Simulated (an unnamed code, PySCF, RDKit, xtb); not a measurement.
**Which structure has the formula CH5AlN+?**

Task: start from the formula CH5AlN+ (charge +1), draw up candidate structures, narrow them down in stages, and characterise the one that lies lowest at 298.15 K.

The funnel: GFN2-xTB relaxations, single points with a density functional, relaxations at B3LYP-D3(BJ)/def2-SVP, harmonic vibrations, and a last energy at a higher level. All values are calculated.

9 further runs of the same task are left out: 9 set aside as unsound or not needed.

### 1 Drawing up candidates

A program enumerates the bonding patterns with one Lewis structure each (two rings at most, one unusual centre or charged pair), with their diastereomers. O–O, O–halogen and N–halogen bonds and N–N–N chains are not drawn. That gives 20 candidates.

c063 [CH3][Al+][NH2]; c071 [NH3+][CH2][Al]; c085 [CH2-][NH2+][AlH+]; c133 [NH2+]=[CH][AlH2]; c154 [NH3+][C][AlH2]; c195 [CH][NH2+][AlH2]; c390 [CH2]1[NH2+][AlH]1; c466 [NH3+][CH2][Al] (triplet); c518 [CH2-][Al+][NH3+]; c591 C[NH][AlH+]; c655 [CH2+][AlH][NH2]; c681 N[CH2][AlH+]; c722 [CH][NH2+][AlH2] (triplet); c825 [NH3+][C][AlH2] (triplet); c835 [NH3+][CH-][AlH+]; c842 C[NH2+][Al] (triplet); c885 C=[NH+][AlH2]; c888 C[NH2+][Al]; c919 [CH][AlH][NH3+]; c952 [CH][AlH][NH3+] (triplet).

Candidates are built by distance geometry, with a force field where one applies, in up to four conformers (letters a to d). 8 starts with atoms placed at random are added, to find patterns that the rules miss.

### 2 First filter: tight binding

All 33 starts are relaxed the same way. One of them, c655a (enumerated, embedded by distance geometry and UFF), in full:

Contents of start.xyz:

```xyz
8
c655a
C     -1.854806     2.111752    -1.485972
Al    -1.021532     1.187435     0.049957
N      0.793457     0.580533    -0.097650
H     -1.313236     2.262932    -2.416541
H     -2.869894     2.438367    -1.372333
H     -1.862980     0.882613     1.350217
H      0.863661    -0.056010    -0.937542
H      1.353034     1.447058    -0.288744
```

Started as:

```sh
$ xtb start.xyz --gfn 2 --opt --chrg 1
```

Log, cut to the lines that bear on the results:

```text
* xtb version 6.7.1
[...]
          :  # basis functions                  23          :
[...]
          :  # electrons                        16          :
[...]
          :  Hamiltonian                  GFN2-xTB          :
[...]
          :  net charge                          1          :
          :  unpaired electrons                  0          :
[...]
   *** convergence criteria satisfied after 47 iterations ***
[...]
   *** GEOMETRY OPTIMIZATION CONVERGED AFTER 36 ITERATIONS ***
[...]
   *** convergence criteria satisfied after 3 iterations ***
[...]
         ::                     SUMMARY                     ::
         :::::::::::::::::::::::::::::::::::::::::::::::::::::
         :: total energy              -8.248344750889 Eh    ::
         :: gradient norm              0.000737478913 Eh/a0 ::
         :: HOMO-LUMO gap              3.173445914163 eV    ::
         ::.................................................::
         :: SCC energy                -8.359940855804 Eh    ::
         :: -> isotropic ES            0.118659528268 Eh    ::
         :: -> anisotropic ES         -0.023863408054 Eh    ::
         :: -> anisotropic XC         -0.017120490267 Eh    ::
         :: -> dispersion             -0.002144140389 Eh    ::
         :: repulsion energy           0.111596104915 Eh    ::
         :: add. restraining           0.000000000000 Eh    ::
         :: total charge               1.000000000000 e     ::
         :::::::::::::::::::::::::::::::::::::::::::::::::::::
[...]
         8        2.0000           -0.5955350             -16.2053 (HOMO)
         9                         -0.4789130             -13.0319 (LUMO)
[...]
     #   Z          covCN         q      C6AA      α(0)
     1   6 C        3.609    -0.190    24.850     7.200
     2  13 Al       1.627     0.424   188.605    33.668
     3   7 N        2.503    -0.309    28.011     7.860
     4   1 H        0.923     0.181     1.199     1.713
     5   1 H        0.923     0.180     1.206     1.717
     6   1 H        0.923     0.181     1.201     1.714
     7   1 H        0.860     0.267     0.822     1.420
     8   1 H        0.860     0.267     0.821     1.420
[...]
     #   Z sym  total        # sym  WBO       # sym  WBO       # sym  WBO
 ---------------------------------------------------------------------------
     1   6 C    3.991 --     2 Al   1.306     5 H    0.859     6 H    0.858
                             4 H    0.858     3 N    0.102
     2  13 Al   3.360 --     3 N    1.594     1 C    1.306     6 H    0.104
                             5 H    0.104     4 H    0.104
     3   7 N    3.396 --     2 Al   1.594     7 H    0.846     8 H    0.846
                             1 C    0.102
     4   1 H    0.967 --     1 C    0.858     2 Al   0.104
     5   1 H    0.968 --     1 C    0.859     2 Al   0.104
     6   1 H    0.967 --     1 C    0.858     2 Al   0.104
     7   1 H    0.929 --     3 N    0.846
     8   1 H    0.929 --     3 N    0.846
 ---------------------------------------------------------------------------
[...]
molecular dipole:
                 x           y           z       tot (Debye)
 q only:       -1.163       2.482      -1.171
   full:       -1.168       2.487      -1.171       7.590
molecular quadrupole (traceless):
[...]
          | TOTAL ENERGY               -8.248344750889 Eh   |
          | GRADIENT NORM               0.000737478913 Eh/α |
          | HOMO-LUMO GAP               3.173445914163 eV   |
           -------------------------------------------------
[...]
```

### 3 Distinct minima at GFN2-xTB

33 of the 33 relaxations converged; 14 ended on a minimum already found. 19 distinct structures remain:

```csv
label,start,SMILES after,spin,energy (kcal/mol),note
c063a,drawn,[CH3][Al+][NH2],singlet,0.0,
c885a,drawn and random,C=[NH+][AlH2],singlet,18.2,
c591a,drawn,C[NH][AlH+],singlet,22.0,
c851,random and drawn,C[NH2+][Al],singlet,28.5,
c681a,drawn and random,[CH2]1[NH2+][AlH]1,singlet,33.7,bonds changed
c195a,drawn,[NH2+]=[CH][AlH2],singlet,38.9,bonds changed
c893,random,[H][H][AlH2][N][CH] ‡,singlet,47.8,
c518a,drawn,[CH2-][Al+][NH3+],singlet,56.3,
c071a,drawn,[NH3+][CH2][Al],singlet,61.4,
c154a,drawn,[NH3+][CH-][AlH+],singlet,68.5,bonds changed
c500,random,[H][H][Al][CH][NH2] ‡,singlet,73.9,loosely bound
c085a,drawn,[AlH].[CH2][NH2] ‡,singlet,75.5,fell apart
c722b,drawn,[NH2+]=[CH][AlH2],triplet,97.4,bonds changed
c686,random and drawn,[CH][AlH][NH3+],singlet,101.2,
c952b,drawn,[CH][AlH][NH3+],triplet,103.2,
c842b,drawn,C[NH2+][Al],triplet,110.4,
c842a,drawn,C[NH2+][Al],triplet,111.2,
c825a,drawn,[NH3+][C][AlH2],triplet,118.3,
c466a,drawn,[NH3+][CH2][Al],triplet,129.1,
```

‡ marks the bonded skeleton alone, with all bonds drawn single: no Lewis structure was assigned that passes a check against the bond lengths.

GFN2-xTB has no spin polarisation, so it can't rank spin states and is rough for open shells.

### 4 Single points on the low minima

A choice of the minima (the low ones first, few conformers of a pattern, up to a cap) and the lowest that fell apart get a single point at r2SCAN-D4/def2-SVP on the tight-binding geometry, and one at HF/STO-3G for comparison. The lowest singlets are also tried as triplets at the same geometry (label ending in t). The first, c063a:

Contents of input.yaml:

```yaml
crystal:
  periodic: [false, false, false]
  atoms:
    - {symbol: C, position_ang: [-2.221433, 2.064094, -0.779795]}
    - {symbol: Al, position_ang: [-0.451244, 1.227742, -0.633992]}
    - {symbol: N, position_ang: [1.128340, 0.487304, -0.510648]}
    - {symbol: H, position_ang: [-2.261548, 2.723505, -1.659448]}
    - {symbol: H, position_ang: [-2.999660, 1.292653, -0.882308]}
    - {symbol: H, position_ang: [-2.435286, 2.662421, 0.118760]}
    - {symbol: H, position_ang: [1.404372, -0.417387, -0.900895]}
    - {symbol: H, position_ang: [1.942338, 0.874662, -0.027996]}
basis:
  gaussian:
    orbitals: def2-SVP
output: {orbitals: {seedname: orbitals}}
scf:
  lower_state_search: "off"
hamiltonian:
  xc: r2scan
  dispersion: d4
total_charge: 1
```

Started as:

```sh
$ dft run input.yaml --threads 1 --pin off --max-ram 2610MiB --events-out events.jsonl --progress --plain --runs-dir runs
```

Log, cut to the lines that bear on the results:

```text
Warning: RAYON_NUM_THREADS=1 ignored (pool sized by the plan → 1); use --threads N
Functional definition: r2SCAN
  name "r2SCAN"
[...]
813 factors; their error is unknown
[...]
mean field -9192.64214850 eV, -337.8233679609 hartree, gradient 4.4e-6 eV, S^2 0.000000; 0 other end points of the search recorded, 0 dependent functions left out
reference -9192.64215884 eV, -337.8233683407 hartree; 15, 15 occupied and 56, 56 virtual orbitals, 813 factors
Total energy: -9192.66359062 eV, -337.8241559440 hartree
Checks for a lower state left out: stability, starts, cluster_reference, orbital_swaps, neighbouring_geometries, increment
```

It took 3.3 s on 1 thread of AMD EPYC (Zen 3), shared host.

Relative energies in kcal/mol, each column from its lowest structure that stays in one piece:

```csv
label,SMILES,spin,GFN2-xTB,HF/STO-3G,r2SCAN-D4/def2-SVP
c063a,[CH3][Al+][NH2],singlet,0.0,12.5,0.0
c851,C[NH2+][Al],singlet,28.5,0.0,7.1
c885a,C=[NH+][AlH2],singlet,18.2,31.1,20.9
c681a,[CH2]1[NH2+][AlH]1,singlet,33.7,32.4,27.9
c591a,C[NH][AlH+],singlet,22.0,32.3,28.2
c195a,[NH2+]=[CH][AlH2],singlet,38.9,58.9,40.2
c851t,C[NH2+][Al],triplet,–,–,63.6
c500,[H][H][Al][CH][NH2] ‡,singlet,73.9,127.4,87.9
c063at,[CH3][Al+][NH2],triplet,–,–,105.9
c885at,C=[NH+][AlH2],triplet,–,–,132.1
```

‡ marks the bonded skeleton alone, with all bonds drawn single: no Lewis structure was assigned that passes a check against the bond lengths.

### 5 Refinement at B3LYP-D3(BJ)/def2-SVP

3 candidates are relaxed at B3LYP-D3(BJ)/def2-SVP (chosen among the lowest in one piece). The first, c063a:

input.yaml, as its differences from that of step 4:

```diff
@@ -14,3 +14,2 @@
     orbitals: def2-SVP
-output: {orbitals: {seedname: orbitals}}
 scf:
@@ -18,4 +17,6 @@
 hamiltonian:
-  xc: r2scan
-  dispersion: d4
+  xc: {name: B3LYP}
+  dispersion: d3bj
 total_charge: 1
+relax:
+  f_tol: 0.003
```

Started as:

```sh
$ dft run input.yaml --threads 1 --pin off --max-ram 2610MiB --events-out events.jsonl --progress --plain --runs-dir runs
```

Log, cut to the lines that bear on the results:

```text
Warning: RAYON_NUM_THREADS=1 ignored (pool sized by the plan → 1); use --threads N
[...]
Functional definition: B3LYP
  name "B3LYP"
[...]
762 factors; integrals over basis functions are off by at most 2.8e-4 eV
[...]
mean field -9195.62292326 eV, -337.9329094127 hartree, gradient 6.5e-6 eV, S^2 0.000000; 0 other end points of the search recorded, 0 dependent functions left out
[...]
reference -9195.62314868 eV, -337.9329176968 hartree; 15, 15 occupied and 56, 56 virtual orbitals, 762 factors
relax step   1: F+E_penalty+E_count = -9195.83732091 eV  Δ(F+E_penalty+E_count) = +0.000e0 eV  max|allowed force component| = 4.739e-1 eV/Å  Δτ_max = 0.0000 Å  (14 SCF iters, accepted)
[...]
relax step   7: F+E_penalty+E_count = -9195.86943282 eV  Δ(F+E_penalty+E_count) = -1.242e-3 eV  max|allowed force component| = 5.547e-2 eV/Å  Δτ_max = 0.0349 Å  (15 SCF iters, accepted)
[...]
Total energy: -9195.86990902 eV, -337.9419859719 hartree
Atom 0 at    -2.189247     2.051568    -0.780515 Å, force     0.001954    -0.001493     0.000981 eV/Å
Atom 1 at    -0.462506     1.240189    -0.643834 Å, force    -0.000678    -0.000476     0.001127 eV/Å
Atom 2 at     1.092837     0.501544    -0.510436 Å, force    -0.000049     0.000410    -0.000003 eV/Å
Atom 3 at    -2.229242     2.711261    -1.662043 Å, force    -0.000661     0.000179     0.000330 eV/Å
Atom 4 at    -2.959675     1.268429    -0.875548 Å, force    -0.001003    -0.000763    -0.001799 eV/Å
Atom 5 at    -2.394291     2.642036     0.127812 Å, force     0.000264     0.002101     0.000003 eV/Å
Atom 6 at     1.351942    -0.402700    -0.907640 Å, force     0.000514     0.001078     0.000386 eV/Å
Atom 7 at     1.896061     0.902667    -0.024118 Å, force    -0.000342    -0.001035    -0.001025 eV/Å
Dipole moment:     0.081067    -0.036626     0.004384 e Å
Checks for a lower state left out: stability, starts, cluster_reference, orbital_swaps, neighbouring_geometries, increment
```

It took 31 s on 1 thread of AMD EPYC (Zen 3), shared host.

Energy change by step (eV): 0.0000, -0.0266, -0.0279, 0.0568, -0.0275, -0.0309, -0.0321, -0.0324.

After the run. Bond lengths: C1–Al2 1.913 Å, Al2–N3 1.727 Å, C1–H4 1.102 Å, C1–H5 1.103 Å, C1–H6 1.103 Å, N3–H7 1.021 Å, N3–H8 1.021 Å. Angles: C1–Al2–N3 179.6°, Al2–C1–H4 110.1°, Al2–C1–H5 109.6°, Al2–C1–H6 109.6°, Al2–N3–H7 125.3°, Al2–N3–H8 125.3°, H4–C1–H5 109.3°, H4–C1–H6 109.4°, H5–C1–H6 108.7°, H7–N3–H8 109.5°.

### 6 The relaxed candidates

```csv
label,spin,r2SCAN-D4/def2-SVP (kcal/mol),"B3LYP-D3(BJ)/def2-SVP, relaxed (kcal/mol)",time
c851,singlet,7.1,0.0,26 s
c063a,singlet,0.0,2.3,31 s
c885a,singlet,20.9,17.1,29 s
```

c851: Bond lengths: C1–N3 1.497 Å, Al2–N3 2.159 Å, C1–H4 1.099 Å, N3–H5 1.029 Å, C1–H6 1.099 Å, C1–H7 1.099 Å, N3–H8 1.029 Å. Some angles: C1–N3–Al2 113.2°, C1–N3–H5 109.3°, C1–N3–H8 109.3°, Al2–N3–H5 110.2°, Al2–N3–H8 110.2°, N3–C1–H4 111.2°, N3–C1–H6 109.5°, N3–C1–H7 109.5°, H5–N3–H8 104.2°, H4–C1–H6 108.8°.

c063a: Bond lengths: C1–Al2 1.913 Å, Al2–N3 1.727 Å, C1–H4 1.102 Å, C1–H5 1.103 Å, C1–H6 1.103 Å, N3–H7 1.021 Å, N3–H8 1.021 Å. Angles: C1–Al2–N3 179.6°, Al2–C1–H4 110.1°, Al2–C1–H5 109.6°, Al2–C1–H6 109.6°, Al2–N3–H7 125.3°, Al2–N3–H8 125.3°, H4–C1–H5 109.3°, H4–C1–H6 109.4°, H5–C1–H6 108.7°, H7–N3–H8 109.5°.

c885a: Bond lengths: C1–N3 1.283 Å, Al2–N3 1.969 Å, C1–H4 1.099 Å, C1–H5 1.099 Å, N3–H6 1.028 Å, Al2–H7 1.557 Å, Al2–H8 1.561 Å. Angles: C1–N3–Al2 125.9°, C1–N3–H6 114.6°, Al2–N3–H6 119.5°, N3–C1–H4 119.7°, N3–C1–H5 121.7°, N3–Al2–H7 110.4°, N3–Al2–H8 107.2°, H4–C1–H5 118.6°, H7–Al2–H8 142.5°.

### 7 Vibrations and thermal terms

The lowest few in one piece go on as finalists. Harmonic vibrations at B3LYP-D3(BJ)/def2-SVP test each finalist and give the zero-point energy and the thermal terms. The first, c851:

Contents of input.yaml:

```yaml
crystal:
  periodic: [false, false, false]
  atoms:
    - {symbol: C, position_ang: [0.218598, -0.142278, -0.559827]}
    - {symbol: Al, position_ang: [-0.300438, 2.771149, -1.392608]}
    - {symbol: N, position_ang: [0.299981, 1.240714, 0.007093]}
    - {symbol: H, position_ang: [0.530569, -0.893281, 0.178936]}
    - {symbol: H, position_ang: [1.258764, 1.416860, 0.336995]}
    - {symbol: H, position_ang: [-0.816079, -0.353552, -0.864488]}
    - {symbol: H, position_ang: [0.873370, -0.217277, -1.439403]}
    - {symbol: H, position_ang: [-0.274666, 1.293015, 0.859252]}
basis:
  gaussian:
    orbitals: def2-SVP
total_charge: 1
hamiltonian:
  xc: {name: B3LYP}
  dispersion: d3bj
scf:
  lower_state_search: "off"
phonons: {}
```

Started as:

```sh
$ dft run input.yaml --threads 1 --pin off --max-ram 2610MiB --events-out events.jsonl --progress --plain --runs-dir runs
```

Log, cut to the lines that bear on the results:

```text
Warning: RAYON_NUM_THREADS=1 ignored (pool sized by the plan → 1); use --threads N
[... 2 set-up lines as earlier in the session ...]
[...]
765 factors; integrals over basis functions are off by at most 3.0e-4 eV
[...]
mean field -9195.69427135 eV, -337.9355314065 hartree, gradient 6.0e-7 eV, S^2 0.000000; 0 other end points of the search recorded, 0 dependent functions left out
[...]
reference -9195.69450289 eV, -337.9355399158 hartree; 15, 15 occupied and 56, 56 virtual orbitals, 765 factors
[...]
765 factors; integrals over basis functions are off by at most 3.0e-4 eV
mean field -9195.69408898 eV, -337.9355247045 hartree, gradient 1.2e-6 eV, S^2 0.000000; 0 other end points of the search recorded, 0 dependent functions left out
[...]
reference -9195.69432051 eV, -337.9355332132 hartree; 15, 15 occupied and 56, 56 virtual orbitals, 765 factors
[...]
765 factors; integrals over basis functions are off by at most 2.9e-4 eV
[...]
Atom 1 at    -0.300438     2.771149    -1.392608 Å, force    -0.000280     0.000489    -0.000810 eV/Å
Atom 2 at     0.299981     1.240714     0.007093 Å, force     0.000686    -0.000639     0.001923 eV/Å
Atom 3 at     0.530569    -0.893281     0.178936 Å, force    -0.000368     0.000004    -0.001191 eV/Å
Atom 4 at     1.258764     1.416860     0.336995 Å, force    -0.000038     0.000554    -0.000093 eV/Å
Atom 5 at    -0.816079    -0.353552    -0.864488 Å, force     0.000146    -0.000320     0.000197 eV/Å
Atom 6 at     0.873370    -0.217277    -1.439403 Å, force     0.000013    -0.000338     0.000178 eV/Å
Atom 7 at    -0.274666     1.293015     0.859252 Å, force    -0.000136     0.000522    -0.000092 eV/Å
Dipole moment:     0.054315     0.188757     0.204210 e Å
Vibrations: 162.34 165.19 353.25 569.67 982.95 991.67 1034.23 1249.26 1316.81 1446.87 1472.38 1493.22 1609.92 3059.01 3161.44 3162.43 3410.63 3467.46 cm⁻¹, zero-point energy 1.804511 eV
Checks for a lower state left out: stability, starts, cluster_reference, orbital_swaps, neighbouring_geometries, increment
```

It took 2.5 min on 1 thread of AMD EPYC (Zen 3), shared host.

### 8 Zero-point energy and free-energy terms

At 298.15 K and 1 atm, ideal gas, rigid rotor and harmonic oscillator:

```csv
label,SMILES,spin,point group,lowest mode (cm⁻¹),zero-point (kcal/mol),G − E (kcal/mol)
c851,C[NH2+][Al],singlet,Cs,162,41.6,24.6
c063a,[CH3][Al+][NH2],singlet,C1,25,37.7,19.7
c885a,C=[NH+][AlH2],singlet,Cs,172,35.9,19.1
```

### 9 The final energy

Each finalist gets a single point at CCSD(T)/def2-TZVP.

c851, CCSD(T)/def2-TZVP:

Contents of input.yaml:

```yaml
crystal:
  periodic: [false, false, false]
  atoms:
    - symbol: C
      position_ang: [0.218598, -0.142278, -0.559827]
    - symbol: Al
      position_ang: [-0.300438, 2.771149, -1.392608]
    - symbol: "N"
      position_ang: [0.299981, 1.240714, 0.007093]
    - symbol: H
      position_ang: [0.530569, -0.893281, 0.178936]
    - symbol: H
      position_ang: [1.258764, 1.416860, 0.336995]
    - symbol: H
      position_ang: [-0.816079, -0.353552, -0.864488]
    - symbol: H
      position_ang: [0.873370, -0.217277, -1.439403]
    - symbol: H
      position_ang: [-0.274666, 1.293015, 0.859252]
basis:
  gaussian:
    orbitals: def2-TZVP
magnetization:
  spin_polarized: false
correlation:
  method: ccsd_t
  frozen_orbitals: {C: 1, Al: 5, "N": 1, H: 0}
total_charge: 1
```

Started as:

```sh
$ dft run input.yaml --threads 1 --pin off --max-ram 2610MiB --events-out events.jsonl --progress --plain --runs-dir runs
```

Log, cut to the lines that bear on the results:

```text
Warning: RAYON_NUM_THREADS=1 ignored (pool sized by the plan → 1); use --threads N
Functional definition: HF
  name "HF"
[...]
872 factors; integrals over basis functions are off by at most 1.2e-3 eV
[...]
mean field -9169.65744488 eV, -336.9786956823 hartree, gradient 2.4e-6 eV, S^2 0.000000; 0 other end points of the search recorded, 0 dependent functions left out
7 core orbitals not correlated: weight in the atoms' cores, before any rotation towards them, 1.000 or more for the frozen orbitals, at most 0.000 for the correlated occupied ones
reference -9169.65744488 eV, -336.9786956823 hartree; 8, 8 occupied and 114, 114 virtual orbitals, 872 factors
second order -11.60548237 eV of doubles, -0.00000000 eV of singles
cycle   1  -12.17287508 eV  change   -5.7e-1 eV  update   8.1e-2
[...]
cycle   9  -12.60967548 eV  change    4.3e-7 eV  update   8.7e-6
perturbative correction -0.43042928 eV, -0.0158179841 hartree
Total energy: -9182.69754964 eV, -337.4579106932 hartree
```

Run time: 26 s. Hardware: 1 thread of AMD EPYC (Zen 3), shared host; peak memory 0.64 GiB.

### 10 c063a at CCSD(T)/def2-TZVP

Contents of input.yaml:

```yaml
crystal:
  periodic: [false, false, false]
  atoms:
    - {symbol: C, position_ang: [-2.189247, 2.051568, -0.780515]}
    - {symbol: Al, position_ang: [-0.462506, 1.240189, -0.643834]}
    - {symbol: "N", position_ang: [1.092837, 0.501544, -0.510436]}
    - {symbol: H, position_ang: [-2.229242, 2.711261, -1.662043]}
    - {symbol: H, position_ang: [-2.959675, 1.268429, -0.875548]}
    - {symbol: H, position_ang: [-2.394291, 2.642036, 0.127812]}
    - {symbol: H, position_ang: [1.351942, -0.402700, -0.907640]}
    - {symbol: H, position_ang: [1.896061, 0.902667, -0.024118]}
basis:
  gaussian: {orbitals: def2-TZVP}
total_charge: 1
correlation: {method: ccsd_t, frozen_orbitals: {C: 1, Al: 5, "N": 1, H: 0}}
```

Started as:

```sh
$ dft run input.yaml --threads 1 --pin off --max-ram 2610MiB --events-out events.jsonl --progress --plain --runs-dir runs
```

Log, cut to the lines that bear on the results:

```text
Warning: RAYON_NUM_THREADS=1 ignored (pool sized by the plan → 1); use --threads N
[... 2 set-up lines as earlier in the session ...]
[...]
872 factors; integrals over basis functions are off by at most 1.2e-3 eV
[...]
mean field -9169.68367624 eV, -336.9796596670 hartree, gradient 5.2e-6 eV, S^2 0.000000; 0 other end points of the search recorded, 0 dependent functions left out
7 core orbitals not correlated: weight in the atoms' cores, before any rotation towards them, 1.000 or more for the frozen orbitals, at most 0.000 for the correlated occupied ones
reference -9169.68367624 eV, -336.9796596670 hartree; 8, 8 occupied and 114, 114 virtual orbitals, 872 factors
second order -11.84340376 eV of doubles, -0.00000000 eV of singles
cycle   1  -12.27489042 eV  change   -4.3e-1 eV  update   7.0e-2
[...]
cycle   9  -12.61494448 eV  change    9.8e-7 eV  update   1.2e-5
perturbative correction -0.46201177 eV, -0.0169786196 hartree
Total energy: -9182.76063249 eV, -337.4602289454 hartree
```

Run time: 25 s. Hardware: 1 thread of AMD EPYC (Zen 3), shared host; peak memory 0.63 GiB.

(Continued in part 2 of 2.)
